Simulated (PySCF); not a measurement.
Lewis adducts of In(F)3. Isolated molecules, 0 K electronic values unless said otherwise. One relaxed conformer stands for each flexible species; it need not be the lowest. Strings in code marks are SMILES.

A: adduct with N(CH3)3
B: adduct with CH3CN ([In(F)3(CH3CN)])
C: free Lewis acid (`[F][In]([F])[F]`)
D: free base pyridine (`c1ncccc1`)

Problem. Rank these by LUMO (lowest first), as PBE0-D4/def2-TZVP // PBE0-D4/def2-SVP (PySCF) gives it.

Solution. C (-3.56 eV), A (-1.73 eV), B (-1.50 eV), D (-0.83 eV)
